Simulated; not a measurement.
A short molecular-dynamics run on C5H7N, SMILES `Cn1cccc1`.

```yaml
crystal:
  periodic: [false, false, false]
  atoms:
    - {symbol: C, position_ang: [-0.253077, -0.788940, 1.668209]}
    - {symbol: N, position_ang: [-0.099237, -0.191761, 0.369186]}
    - {symbol: C, position_ang: [0.418064, -0.813368, -0.728841]}
    - {symbol: C, position_ang: [0.493592, 0.102346, -1.748077]}
    - {symbol: C, position_ang: [0.006345, 1.329874, -1.241481]}
    - {symbol: C, position_ang: [-0.347297, 1.114652, 0.066835]}
    - {symbol: H, position_ang: [0.652475, -0.680213, 2.272221]}
    - {symbol: H, position_ang: [-0.476491, -1.850688, 1.560349]}
    - {symbol: H, position_ang: [-1.083217, -0.316220, 2.193793]}
    - {symbol: H, position_ang: [0.687044, -1.857479, -0.695540]}
    - {symbol: H, position_ang: [0.847602, -0.093719, -2.747971]}
    - {symbol: H, position_ang: [-0.087585, 2.262280, -1.775659]}
    - {symbol: H, position_ang: [-0.758199, 1.783226, 0.806966]}
basis:
  gaussian: {orbitals: "6-31G*"}
hamiltonian: {xc: {name: BLYP}}
md: {timestep: 2 fs, n_steps: 20, ensemble: nvt_nose_hoover, temperature: 500, initial_velocities: maxwell_boltzmann, seed: 687}
```

```sh
$ dft run in.yaml --threads 4 --pin off --events-out ev --progress --plain --max-ram 10444MiB
```

```
step  time (fs)  potential energy (eV)  kinetic (eV)  T (K)  conserved (eV)
   0        0.0             -6785.2862        0.7109    500      -6784.5752
   1        2.0             -6784.8802        0.4433    312      -6784.4369
   2        4.0             -6784.9960        0.4458    314      -6784.5504
   3        6.0             -6784.7389        0.2579    181      -6784.4814
   4        8.0             -6784.8154        0.3285    231      -6784.4875
   5       10.0             -6785.1466        0.5923    417      -6784.5556
   6       12.0             -6784.9229        0.4545    320      -6784.4708
   7       14.0             -6785.0404        0.4866    342      -6784.5571
   8       16.0             -6784.8552        0.3515    247      -6784.5079
   9       18.0             -6784.7463        0.2607    183      -6784.4905
  10       20.0             -6784.9805        0.4482    315      -6784.5383
  11       22.0             -6784.9599        0.4495    316      -6784.5180
  12       24.0             -6784.9932        0.4823    339      -6784.5203
  13       26.0             -6784.9948        0.4859    342      -6784.5203
  14       28.0             -6784.8354        0.3596    253      -6784.4890
  15       30.0             -6784.9386        0.4374    308      -6784.5162
  16       32.0             -6784.9980        0.4846    341      -6784.5308
  17       34.0             -6784.8611        0.4160    293      -6784.4649
  18       36.0             -6784.9932        0.4877    343      -6784.5279
  19       38.0             -6784.8480        0.3845    270      -6784.4885
  20       40.0             -6784.8323        0.3682    259      -6784.4916
```

Velocities are drawn at the set temperature; a run this short doesn't reach equilibrium.

Frames (Å, forces in eV/Å):

```xyz
13
time=0.0 fs
C    -0.253   -0.789    1.668   -0.026   -0.155    0.351
N    -0.099   -0.192    0.369   -0.190   -0.293    0.527
C     0.418   -0.813   -0.729    0.313   -0.841   -0.297
C     0.494    0.102   -1.748    0.219    0.057   -0.683
C     0.006    1.330   -1.241    0.032    0.527   -0.489
C    -0.347    1.115    0.067   -0.337    0.797    0.379
H     0.652   -0.680    2.272    0.295    0.007    0.265
H    -0.476   -1.851    1.560   -0.071   -0.362   -0.001
H    -1.083   -0.316    2.194   -0.270    0.142    0.207
H     0.687   -1.857   -0.696    0.085   -0.340    0.027
H     0.848   -0.094   -2.748    0.117   -0.066   -0.348
H    -0.088    2.262   -1.776   -0.036    0.320   -0.189
H    -0.758    1.783    0.807   -0.132    0.206    0.252
13
time=2.0 fs
C    -0.265   -0.781    1.666    3.907   -1.269   -0.543
N    -0.099   -0.196    0.370   -0.196   -0.108    0.214
C     0.426   -0.825   -0.737    0.075   -0.619    0.009
C     0.480    0.126   -1.747    0.797   -1.995   -0.581
C     0.010    1.318   -1.236   -0.003   -0.281    0.433
C    -0.336    1.124    0.065   -0.508    0.238    0.886
H     0.656   -0.664    2.299   -0.400    0.125   -0.176
H    -0.442   -1.835    1.628   -0.063   -1.188   -0.506
H    -1.057   -0.419    2.156   -3.379    2.048    2.057
H     0.683   -1.893   -0.673   -0.030    0.421   -0.189
H     0.834   -0.078   -2.738    0.178    0.003   -0.621
H    -0.087    2.182   -1.771   -0.295    2.551   -1.383
H    -0.786    1.813    0.762   -0.083    0.073    0.400
13
time=4.0 fs
C    -0.265   -0.777    1.663    0.675   -0.919    1.893
N    -0.098   -0.201    0.371   -0.150    0.057   -0.088
C     0.435   -0.840   -0.744   -0.289    0.106    0.246
C     0.469    0.144   -1.747    1.557   -3.887   -1.236
C     0.013    1.305   -1.229   -0.496    2.924   -1.052
C    -0.325    1.134    0.066   -0.819    0.035    1.564
H     0.644   -0.642    2.318   -0.561    0.278   -0.256
H    -0.411   -1.866    1.677    0.095   -0.269   -0.744
H    -1.161   -0.443    2.197   -0.067    0.677   -0.026
H     0.679   -1.913   -0.657   -0.011    0.579   -0.335
H     0.828   -0.063   -2.752   -0.005    0.159   -0.173
H    -0.097    2.199   -1.819   -0.087    0.595   -0.028
H    -0.816    1.846    0.732    0.157   -0.334    0.236
13
time=6.0 fs
C    -0.262   -0.776    1.665   -1.781   -1.272    2.733
N    -0.099   -0.205    0.371   -0.079    0.213   -0.238
C     0.443   -0.853   -0.751   -0.722    1.318    0.338
C     0.463    0.149   -1.752    1.848   -4.481   -1.527
C     0.015    1.301   -1.226   -0.786    4.733   -2.086
C    -0.318    1.143    0.072   -0.860   -0.235    1.515
H     0.610   -0.610    2.328   -0.176    0.401    0.044
H    -0.375   -1.906    1.696    0.116    0.841   -0.761
H    -1.267   -0.441    2.236    2.022   -0.166   -1.240
H     0.674   -1.911   -0.654    0.138    0.027   -0.346
H     0.821   -0.042   -2.772   -0.127    0.176    0.205
H    -0.111    2.240   -1.868    0.131   -1.025    1.131
H    -0.841    1.867    0.711    0.276   -0.528    0.232
13
time=8.0 fs
C    -0.266   -0.779    1.676   -2.307   -1.147    1.967
N    -0.099   -0.209    0.371   -0.012    0.371   -0.206
C     0.448   -0.863   -0.757   -1.000    2.164    0.357
C     0.462    0.140   -1.761    1.382   -3.358   -0.824
C     0.014    1.313   -1.229   -0.588    3.474   -1.673
C    -0.313    1.153    0.084   -0.476   -0.755    0.487
H     0.570   -0.563    2.340    0.304    0.405    0.391
H    -0.335   -1.914    1.687    0.046    0.949   -0.558
H    -1.296   -0.445    2.229    2.160   -0.371   -1.288
H     0.674   -1.907   -0.664    0.241   -0.465   -0.273
H     0.809   -0.013   -2.785   -0.027   -0.029    0.051
H    -0.120    2.241   -1.874    0.144   -0.898    1.062
H    -0.855    1.866    0.699    0.132   -0.339    0.506
13
time=10.0 fs
C    -0.276   -0.786    1.694   -0.490   -0.216    0.602
N    -0.100   -0.212    0.371    0.054    0.528   -0.068
C     0.450   -0.866   -0.762   -0.926    1.733    0.417
C     0.467    0.120   -1.773    0.567   -1.289    0.191
C     0.011    1.336   -1.238   -0.037   -0.066    0.113
C    -0.310    1.159    0.096   -0.029   -1.165   -0.825
H     0.541   -0.500    2.366    0.199    0.112    0.213
H    -0.294   -1.886    1.657   -0.004   -0.004   -0.217
H    -1.242   -0.464    2.172    0.503   -0.054   -0.427
H     0.683   -1.922   -0.685    0.119   -0.048   -0.200
H     0.797    0.014   -2.795    0.157   -0.315   -0.302
H    -0.124    2.207   -1.839   -0.087    0.880   -0.215
H    -0.864    1.853    0.707   -0.027   -0.097    0.717
13
time=12.0 fs
C    -0.288   -0.793    1.713    3.881    0.217   -1.441
N    -0.100   -0.214    0.370    0.146    0.609    0.111
C     0.449   -0.863   -0.765   -0.679    0.746    0.467
C     0.473    0.096   -1.784   -0.021    0.691    0.449
C     0.008    1.359   -1.246    0.396   -2.848    1.555
C    -0.307    1.162    0.106   -0.009   -1.035   -1.486
H     0.520   -0.433    2.401   -0.223   -0.371   -0.227
H    -0.252   -1.858    1.618    0.000   -1.039    0.127
H    -1.168   -0.484    2.098   -3.473    1.012    1.385
H     0.697   -1.938   -0.714   -0.079    0.598   -0.083
H     0.790    0.029   -2.818    0.173   -0.510   -0.151
H    -0.130    2.207   -1.812   -0.262    2.138   -1.168
H    -0.874    1.837    0.741    0.151   -0.208    0.462
13
time=14.0 fs
C    -0.288   -0.800    1.728    2.054    0.991   -1.200
N    -0.100   -0.214    0.370    0.291    0.523    0.272
C     0.446   -0.857   -0.767   -0.515    0.246    0.433
C     0.479    0.074   -1.794   -0.307    2.090    0.130
C     0.007    1.372   -1.250    0.174   -1.450    0.415
C    -0.304    1.162    0.111   -0.262   -0.675   -1.428
H     0.490   -0.380    2.427   -0.319   -0.634   -0.348
H    -0.211   -1.870    1.584   -0.088   -0.564    0.496
H    -1.228   -0.466    2.078   -1.537    0.039    0.629
H     0.708   -1.932   -0.745   -0.144    0.592    0.093
H     0.790    0.024   -2.845    0.056   -0.577    0.360
H    -0.147    2.290   -1.830    0.127   -0.176    0.209
H    -0.878    1.812    0.794    0.470   -0.405   -0.061
13
time=16.0 fs
C    -0.281   -0.804    1.739   -1.295    0.967   -1.129
N    -0.100   -0.212    0.370    0.432    0.309    0.409
C     0.442   -0.851   -0.767   -0.504    0.470    0.310
C     0.484    0.058   -1.804   -0.546    2.871    0.164
C     0.006    1.381   -1.252    0.021   -0.426   -0.314
C    -0.301    1.160    0.112   -0.338   -0.563   -1.279
H     0.448   -0.351    2.440    0.015   -0.511   -0.050
H    -0.172   -1.904    1.569   -0.245    0.574    0.791
H    -1.347   -0.447    2.081    1.578   -1.117   -0.316
H     0.713   -1.902   -0.774   -0.037   -0.100    0.257
H     0.792   -0.002   -2.860    0.011   -0.530    0.524
H    -0.159    2.365   -1.840    0.378   -1.683    0.996
H    -0.864    1.772    0.844    0.529   -0.262   -0.363
13
time=18.0 fs
C    -0.279   -0.804    1.747   -2.478    0.489   -1.618
N    -0.098   -0.209    0.372    0.554    0.055    0.429
C     0.435   -0.843   -0.767   -0.465    0.671    0.142
C     0.487    0.052   -1.813   -0.816    3.093    0.783
C     0.005    1.389   -1.255    0.100   -0.799   -0.124
C    -0.300    1.155    0.109   -0.149   -0.746   -1.299
H     0.407   -0.341    2.450    0.454   -0.171    0.352
H    -0.143   -1.915    1.584   -0.297    0.937    0.776
H    -1.405   -0.470    2.073    2.343   -1.236   -0.443
H     0.717   -1.877   -0.792    0.058   -0.647    0.349
H     0.795   -0.049   -2.854    0.084   -0.391    0.181
H    -0.156    2.376   -1.812    0.344   -1.485    0.741
H    -0.830    1.722    0.881    0.270    0.229   -0.269
13
time=20.0 fs
C    -0.284   -0.803    1.749   -1.648    0.671   -1.520
N    -0.094   -0.207    0.374    0.620   -0.183    0.315
C     0.428   -0.834   -0.766   -0.172   -0.005   -0.019
C     0.488    0.056   -1.819   -0.958    2.819    1.352
C     0.004    1.394   -1.258    0.417   -2.677    0.872
C    -0.299    1.149    0.101    0.014   -0.877   -1.172
H     0.383   -0.339    2.475    0.387   -0.066    0.213
H    -0.126   -1.891    1.629   -0.137    0.240    0.434
H    -1.373   -0.541    2.047    1.407   -0.727   -0.170
H     0.724   -1.876   -0.797   -0.085   -0.224    0.368
H     0.800   -0.111   -2.841    0.123   -0.168   -0.136
H    -0.140    2.330   -1.756    0.040    0.487   -0.455
H    -0.786    1.680    0.907   -0.009    0.709   -0.083
13
time=22.0 fs
C    -0.294   -0.800    1.746    2.023    0.869   -1.446
N    -0.089   -0.205    0.378    0.572   -0.414    0.202
C     0.419   -0.824   -0.765    0.162   -0.833   -0.113
C     0.485    0.069   -1.821   -0.770    1.953    1.225
C     0.005    1.390   -1.259    0.620   -3.811    1.313
C    -0.299    1.139    0.089   -0.164   -0.574   -0.326
H     0.374   -0.338    2.507   -0.081   -0.129   -0.321
H    -0.114   -1.857    1.690    0.234   -0.833   -0.032
H    -1.288   -0.639    2.015   -2.126    0.321    0.708
H     0.727   -1.884   -0.788   -0.267    0.412    0.299
H     0.811   -0.179   -2.833   -0.030    0.220    0.107
H    -0.123    2.303   -1.716   -0.171    2.045   -1.299
H    -0.742    1.665    0.930    0.000    0.774   -0.317
13
time=24.0 fs
C    -0.298   -0.794    1.739    3.005    0.308   -0.957
N    -0.082   -0.204    0.382    0.435   -0.596    0.165
C     0.412   -0.816   -0.765    0.274   -0.961   -0.124
C     0.481    0.088   -1.820   -0.372    0.552    0.819
C     0.008    1.374   -1.255    0.274   -0.685   -0.403
C    -0.298    1.128    0.077   -0.475    0.021    0.933
H     0.361   -0.343    2.528   -0.350    0.027   -0.555
H    -0.092   -1.856    1.751    0.406   -0.639   -0.413
H    -1.284   -0.726    2.011   -2.952    0.629    0.824
H     0.720   -1.876   -0.767   -0.243    0.403    0.147
H     0.820   -0.240   -2.822   -0.227    0.685    0.428
H    -0.112    2.354   -1.727    0.117   -0.272   -0.129
H    -0.698    1.681    0.941    0.109    0.530   -0.735
13
time=26.0 fs
C    -0.293   -0.787    1.729   -0.858   -1.090    0.343
N    -0.074   -0.204    0.386    0.270   -0.561    0.124
C     0.405   -0.812   -0.764    0.164   -0.393   -0.096
C     0.474    0.109   -1.815   -0.027   -0.915    0.714
C     0.011    1.356   -1.253   -0.005    1.733   -1.404
C    -0.300    1.116    0.067   -0.548    0.547    1.610
H     0.335   -0.347    2.527   -0.208    0.421   -0.285
H    -0.055   -1.878    1.796    0.185    0.458   -0.713
H    -1.393   -0.789    2.037    1.007    0.545   -0.346
H     0.703   -1.853   -0.741   -0.018   -0.258   -0.032
H     0.821   -0.274   -2.794   -0.237    0.928    0.221
H    -0.097    2.395   -1.742    0.228   -1.735    0.602
H    -0.649    1.716    0.924    0.048    0.320   -0.738
13
time=28.0 fs
C    -0.290   -0.784    1.719   -2.256   -2.023    0.697
N    -0.065   -0.207    0.391    0.044   -0.254    0.040
C     0.398   -0.809   -0.764    0.105   -0.066   -0.015
C     0.468    0.128   -1.809    0.148   -1.996    0.916
C     0.015    1.343   -1.255   -0.197    2.192   -1.003
C    -0.303    1.107    0.063   -0.337    0.816    1.336
H     0.301   -0.334    2.515    0.047    0.738    0.133
H    -0.011   -1.884    1.813   -0.034    0.942   -0.820
H    -1.464   -0.830    2.051    2.393    0.583   -0.799
H     0.686   -1.839   -0.716    0.144   -0.699   -0.192
H     0.813   -0.272   -2.757   -0.025    0.801   -0.499
H    -0.073    2.369   -1.735    0.127   -1.321    0.433
H    -0.599    1.764    0.879   -0.158    0.287   -0.229
13
time=30.0 fs
C    -0.294   -0.787    1.712   -1.781   -1.461    0.875
N    -0.056   -0.209    0.396   -0.223    0.253   -0.123
C     0.392   -0.807   -0.765    0.314   -0.759    0.155
C     0.462    0.139   -1.799    0.301   -2.614    0.781
C     0.018    1.338   -1.260   -0.303    0.447    0.632
C    -0.307    1.100    0.063   -0.087    1.055    0.688
H     0.269   -0.294    2.508   -0.006    0.569    0.070
H     0.032   -1.853    1.799    0.022    0.433   -0.640
H    -1.443   -0.850    2.033    1.958    0.514   -0.761
H     0.674   -1.852   -0.698    0.031   -0.189   -0.341
H     0.803   -0.240   -2.739    0.161    0.545   -0.989
H    -0.044    2.293   -1.711   -0.092    1.025   -0.635
H    -0.554    1.823    0.824   -0.297    0.183    0.289
13
time=32.0 fs
C    -0.305   -0.794    1.708    0.972    0.256    0.567
N    -0.048   -0.212    0.401   -0.465    0.766   -0.337
C     0.387   -0.807   -0.764    0.535   -1.565    0.337
C     0.458    0.143   -1.787    0.660   -2.929   -0.379
C     0.020    1.334   -1.264   -0.461   -0.598    1.740
C    -0.311    1.096    0.065    0.005    1.590    0.421
H     0.237   -0.231    2.504   -0.217   -0.017   -0.311
H     0.076   -1.805    1.761    0.329   -0.637   -0.236
H    -1.347   -0.850    1.987   -0.835    0.214   -0.091
H     0.663   -1.873   -0.693   -0.112    0.412   -0.414
H     0.800   -0.187   -2.760    0.028    0.466   -0.443
H    -0.018    2.256   -1.711   -0.174    2.355   -1.223
H    -0.521    1.889    0.781   -0.264   -0.314    0.369
13
time=34.0 fs
C    -0.312   -0.801    1.705    4.599    1.111   -0.295
N    -0.041   -0.212    0.405   -0.604    1.102   -0.543
C     0.383   -0.811   -0.763    0.542   -1.564    0.400
C     0.455    0.137   -1.776    0.920   -2.591   -1.690
C     0.020    1.328   -1.262   -0.608    1.982    0.598
C    -0.316    1.098    0.069    0.073    2.002    0.361
H     0.196   -0.169    2.488   -0.219   -0.489   -0.367
H     0.132   -1.782    1.713    0.251   -0.778    0.195
H    -1.283   -0.842    1.937   -4.365   -0.252    0.758
H     0.649   -1.877   -0.705   -0.087    0.311   -0.343
H     0.798   -0.116   -2.797   -0.178    0.276    0.434
H     0.001    2.309   -1.758   -0.104   -0.302    0.151
H    -0.498    1.943    0.751   -0.218   -0.807    0.342
13
time=36.0 fs
C    -0.304   -0.805    1.702    0.499    0.344    0.034
N    -0.035   -0.209    0.407   -0.607    1.192   -0.710
C     0.382   -0.821   -0.760    0.373   -0.709    0.242
C     0.455    0.122   -1.770    0.684   -1.363   -1.933
C     0.019    1.328   -1.258   -0.449    2.665   -0.191
C    -0.320    1.106    0.073    0.287    1.766    0.013
H     0.146   -0.125    2.458    0.023   -0.515    0.065
H     0.199   -1.789    1.673   -0.358    0.060    0.547
H    -1.386   -0.843    1.916    0.024   -0.411   -0.071
H     0.630   -1.870   -0.729    0.064   -0.387   -0.153
H     0.789   -0.034   -2.818   -0.153   -0.187    0.667
H     0.016    2.350   -1.799   -0.124   -1.665    0.937
H    -0.483    1.966    0.735   -0.262   -0.791    0.552
13
time=38.0 fs
C    -0.295   -0.807    1.699   -1.808   -0.390   -0.397
N    -0.032   -0.203    0.408   -0.566    1.008   -0.750
C     0.381   -0.833   -0.757    0.278   -0.006   -0.055
C     0.458    0.103   -1.771    0.046    0.194   -1.005
C     0.016    1.337   -1.254   -0.141    1.177   -0.133
C    -0.323    1.119    0.078    0.587    0.948   -0.541
H     0.098   -0.101    2.430    0.284   -0.253    0.645
H     0.251   -1.793    1.654   -0.780    0.618    0.736
H    -1.488   -0.860    1.892    2.408   -0.445   -0.301
H     0.614   -1.878   -0.759    0.104   -0.679    0.066
H     0.774    0.041   -2.813    0.104   -0.693    0.109
H     0.027    2.328   -1.805   -0.163   -1.141    0.739
H    -0.478    1.960    0.740   -0.352   -0.340    0.887
13
time=40.0 fs
C    -0.291   -0.810    1.694   -2.224   -0.073   -0.539
N    -0.029   -0.193    0.406   -0.474    0.640   -0.725
C     0.381   -0.846   -0.754    0.358   -0.113   -0.366
C     0.460    0.085   -1.775   -0.558    1.379    0.128
C     0.013    1.349   -1.251    0.123   -1.856    0.873
C    -0.325    1.136    0.081    0.773    0.270   -0.642
H     0.060   -0.087    2.427    0.297   -0.246    0.709
H     0.275   -1.773    1.663   -0.648    0.377    0.696
H    -1.499   -0.894    1.856    2.572   -0.396   -0.183
H     0.602   -1.911   -0.787   -0.052   -0.005    0.281
H     0.763    0.090   -2.804    0.336   -0.987   -0.524
H     0.031    2.262   -1.782   -0.154    1.147   -0.512
H    -0.487    1.940    0.779   -0.350   -0.137    0.804
```

Hardware: 4 threads of an Arm Neoverse V2 on a shared host. Wall time 24 s, peak host memory 0.15 GiB.
